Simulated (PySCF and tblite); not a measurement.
The numbers below are computed, except where a source is named.
pyrrolidine, C4H9N, numbered as in [CH2:1]1[CH2:2][CH2:3][NH:4][CH2:5]1.

Search: ETKDG and KDG, MMFF94s, GFN2-xTB, 90 starts; geometries at PBE0-D3(BJ)/def2-SVP. Weights use PBE0-D3(BJ)/def2-TZVP (IEF-PCM, chloroform) energies plus GFN2-xTB zero-point and thermal terms (modes under about 100 cm⁻¹ blended into free rotors). Symmetry numbers and mirror images are counted. Conformers within 3 kcal/mol (GFN2-xTB free energy) were kept, 8 at most. (PySCF 2.14, tblite 0.8.)

Rotational constants are equilibrium values for the commonest isotopes; dipoles come from the energy level named and are polarised by its solvent model.

The 5-ring runs over atoms 1–2–3–4–5.

```
conformer                                                 shape  symmetry
        1  5-ring envelope (ring torsions -26, 44, -44, 26, 0°)        Cs
        2  5-ring envelope (ring torsions 23, -37, 37, -22, 0°)        Cs
```

Question: Give the rotational constants and dipole components.

Answer: 
| conformer | A (MHz) | B (MHz) | C (MHz) | abs μa (D) | abs μb (D) | abs μc (D) | κ | Ic−Ia−Ib (u Å²) |
| --- | --- | --- | --- | --- | --- | --- | --- | --- |
| 1 | 6930 | 6863 | 3933 | 0.17 | 0.00 | 1.10 | 0.96 | -18.1 |
| 2 | 6913 | 6728 | 3927 | 1.32 | 0.00 | 0.84 | 0.88 | -19.5 |

Question: Which type of transition is strongest for conformer 1?

Answer: c-type, since that component is clearly the largest; the top is near-oblate.

Cost: the run behind this (14 atoms in its input) needed 81 s of wall time on one thread of Arm Neoverse V2. The host was shared with other jobs, which can slow a run.
